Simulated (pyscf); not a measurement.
Optimised with ωB97X-D3(BJ)/def2-SVP in PySCF.

**Question.** For H₃C–C•=N–CH₃ → C⁻≡N⁺–CH₃ + CH₃•, a bond scission (doublet surface; C–C broken, none formed), PBE/def2-TZVP gives ΔE‡ = 128.7 kJ/mol and ΔE = +125.6 kJ/mol (zero: the reactant's lowest minimum found). In which direction and how far do B3LYP-D3(BJ)/def2-TZVP, PBE0-D3(BJ)/def2-TZVP, ωB97M-D3(BJ)/def2-TZVP move these?

**Answer.** B3LYP-D3(BJ): ΔE‡ = 116.4 kJ/mol, ΔE = +102.5 kJ/mol; PBE0-D3(BJ): ΔE‡ = 134.8 kJ/mol, ΔE = +122.7 kJ/mol; ωB97M-D3(BJ): ΔE‡ = 115.4 kJ/mol, ΔE = +91.4 kJ/mol. PBE's barrier lies among them. Its reaction energy lies over all of them, by 2.8 to 34.2 kJ/mol. The same reactant has an exit to more stable products, H₃C–C≡N + CH₃• (reaction energy -2.8 kJ/mol at ωB97M-D3(BJ), against +91.4 kJ/mol here). The barrier of that N–C scission isn't given, so these energies don't say which exit is faster. H₃C–C•=N–CH₃ lies 87.1 kJ/mol over its isomer H₃C–C(CH₃)=N•, and others may lie lower still (electronic energy, ωB97M-D3(BJ)). C⁻≡N⁺–CH₃ lies 94.2 kJ/mol over its isomer H₃C–C≡N (electronic energy, ωB97M-D3(BJ)). One saddle was located; it need not be the lowest between these sides.
